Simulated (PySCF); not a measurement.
Compound: C4H6NO (doublet state).
Cartesian coordinates in Å at the GFN2-xTB level; atoms count from 1:
```
atom  x, y, z in Å
C1    -0.8760    1.0585    1.0630
C2    -0.5270    0.1848    0.1751
C3    -1.4597   -0.7008   -0.5999
C4     0.9322    0.0108   -0.2523
N5     1.8201    0.1799    0.7469
O6     1.2389   -0.2450   -1.3913
H7    -0.4155    1.7937    1.6821
H8    -1.3228   -1.7385   -0.2971
H9    -1.2200   -0.6253   -1.6585
H10   -2.4923   -0.4117   -0.4308
H11    2.8047    0.1043    0.5491
H12    1.5186    0.3886    1.6819
```

Structure optimised with GFN2-xTB, isolated species. This method treats the open shell by occupation alone, without spin polarisation.

Take the most abundant isotopes and a rigid rotor. The values belong to one conformer with, in the numbering `[H]/[C:1]=[C:2](/[CH3:3])[C:4]([NH2:5])=[O:6]`, C1–C2–C4–N5 36°, C2–C4–N5–H -179° and 1°.

Question: Give the principal moments of inertia and the rotational constants in MHz.

Answer: Ia = 94.03, Ib = 144.11, Ic = 218.96 u·Å²; 505379 MHz·u·Å²/I gives A = 5375, B = 3507, C = 2308 MHz.

Question: Classify the top.

Answer: An asymmetric top; Ray's κ = -0.218.

Question: Is it planar, by Δ = Ic − Ia − Ib?

Answer: Not planar: Δ = Ic − Ia − Ib = -19.18 u·Å². For a rigid frame Δ = −2 Σ m c², so Σ m c² = 9.59 u·Å² lies off the ab plane: 2.99 from hydrogen and 6.60 from heavier atoms. The atom farthest from that plane is 1.38 Å away.

Question: Give the other two planar moments, Paa and Pbb, and the rms extents of the mass along the axes.

Answer: Paa = Σ m a² = (Ib + Ic − Ia)/2 = 134.52 and Pbb = Σ m b² = (Ia + Ic − Ib)/2 = 84.44 u·Å². With the mass M = 84.04 u, the rms extents √(P/M) along a, b and c are 1.27, 1.00, 0.34 Å.

Question: Where do the levels up to J = 4 lie, in MHz?

Answer: Above 0(0,0):
J = 1: 1(0,1) 5815, 1(1,1) 7683, 1(1,0) 8882
J = 2: 2(0,2) 17026, 2(1,2) 18114, 2(1,1) 21710, 2(2,1) 27313, 2(2,0) 27733
J = 3: 3(0,3) 33049, 3(1,3) 33532, 3(1,2) 40626, 3(2,2) 44758, 3(2,1) 46600, 3(3,1) 57323, 3(3,0) 57421
J = 4: 4(0,4) 53594, 4(1,4) 53771, 4(1,3) 65125, 4(2,3) 67682, 4(2,2) 72219, 4(3,2) 81206, 4(3,1) 81840, 4(4,1) 97960, 4(4,0) 97979

For this open shell read J as N, the rotation without spin; fine and hyperfine splittings come on top. No GFN2-xTB frequencies stand behind this structure, so it isn't proved a minimum. Constants of a rigid frame at the computed geometry: no zero-point averaging, no centrifugal distortion.

The run behind this (12 atoms in its input) took 31 s on one thread (processor not recorded).
